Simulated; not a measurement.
Two isomers of C5H9N: A = `C1=CCNCC1`, B = `[C-]#[N+]C(C)(C)C`.

Isolated molecules relaxed with PBE0-D4/def2-TZVP; ΔE leaves out vibrations. CBS: MP2 limit from def2 TZ/QZ plus the TZ coupled-cluster correction, frozen cores. Functionals use def2-TZVPP. B3LYP here is the variant with VWN-RPA as its local correlation; programs differ in this.

**Question.** Which is lower in electronic energy at CCSD(T)/CBS, and by how much? (Estimate.)

**Answer.** The calculation gave: A, by 3.1 kcal/mol.

**Question.** Give E(B) − E(A) in kcal/mol with B3LYP-D4, HF/def2-TZVPP, ωB97M-V, BLYP-D4, PBE-D4, B2PLYP, CCSD/def2-TZVPP. (An estimate is asked.)

**Answer.** The calculation gave: B3LYP-D4 3.8, HF/def2-TZVPP -4.3, ωB97M-V 2.9, BLYP-D4 2.2, PBE-D4 9.2, B2PLYP 1.8, CCSD/def2-TZVPP 1.4. The order is the other way round with HF/def2-TZVPP.

**Question.** Does the order hold for the free energy at 298.15 K (harmonic terms from PBE0-D4)? (An estimate is asked.)

**Answer.** Computed: No: G(B) − G(A) = -0.8 kcal/mol.

Largest T1 diagnostic: 0.011.

From BLYP to BHLYP (50 % exact exchange), in def2-TZVPP and without D4, E(B) − E(A) moves by +2.3 kcal/mol. In def2-TZVPP, CCSD(T) changes the Hartree–Fock value by +5.8 kcal/mol (the triples alone add +0.1 kcal/mol) and MP2 changes it by +5.8 kcal/mol.

Wall-clock times of runs on species here (15 atoms): B97M-V/def2-TZVPP single point (2 runs), 2.9 to 12 s each; PBE0-D4/def2-TZVP vibrational analysis (2 runs), 99 s to 2.2 min each. They ran on one NVIDIA H100 GPU, with 2 threads of AMD EPYC 7R13. The hosts and some GPUs were shared, and the program was a development build.
